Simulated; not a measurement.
Reaction (hydrogenolysis of a C–C bond): `CC(=O)CC=O` + H₂ → `CC(C)=O` + `C=O`

Computed with an electronic-structure code on PBE0-D4/def2-TZVP structures; ΔE is electronic, products minus reactants. CCSD(T)/CBS adds triple-zeta CCSD(T) − MP2 to the extrapolated MP2 energy (def2 sets, frozen cores). This one scheme is used for every species. Functionals use def2-TZVPP. One conformer a species, not always the lowest.

CCSD(T)/CBS gives -33.2 kJ/mol.

Another level gave -32.7 kJ/mol. Which?
A. r2SCAN/def2-TZVPP
B. revPBE-D4/def2-TZVPP
C. BLYP/def2-TZVPP
D. B97M-V/def2-TZVPP

D. B97M-V -32.7, BLYP -38.0, r2SCAN -25.7, revPBE-D4 -20.3 kJ/mol.

What do rigid-rotor, harmonic-oscillator terms from PBE0-D4/def2-TZVP frequencies (298.15 K, 1 bar) make of the CCSD(T)/CBS value? (Estimate.)

The calculation gave: ΔZPE = +17.1 kJ/mol, ΔH = -18.8 kJ/mol, ΔS = 38 J/(mol·K), ΔG = -30.0 kJ/mol. Modes under 50 cm⁻¹ make the entropy rough.

Largest T1 diagnostic among the species: 0.015.

From BLYP to BHLYP (50 % exact exchange), in def2-TZVPP and without D4, ΔE moves by −6.3 kJ/mol. Leaving LDA and LC-ωPBE aside and taking each functional with its dispersion term where it has one, the values, not all of them listed here, spread over 17.8 kJ/mol, from BHLYP-D4 to revPBE-D4. LDA lies +13.2 kJ/mol from PBE without D4. In def2-TZVPP, CCSD(T) changes the Hartree–Fock value by +20.4 kJ/mol (the triples alone add +5.3 kJ/mol) and MP2 changes it by +25.0 kJ/mol.

CCSD(T)/CBS has its own doubt, a few kJ/mol and more with outer-core shells, so smaller differences from it don't rank the levels.

Wall-clock times of runs on species here (2 to 12 atoms): revPBE-D4/def2-TZVPP single point (4 runs), 0.1 to 2.3 s each; PBE0-D4/def2-TZVPP single point (4 runs), 0.05 to 3.1 s each; B97M-V/def2-TZVPP single point (4 runs), 0.15 to 11 s each; PBE0-D4/def2-TZVP vibrational analysis (4 runs), 0.15 s to 2.3 min each. They ran on 2 to 4 threads of Intel Xeon 6975P-C (where recorded). Some hosts were shared with other jobs. The program was a development build.
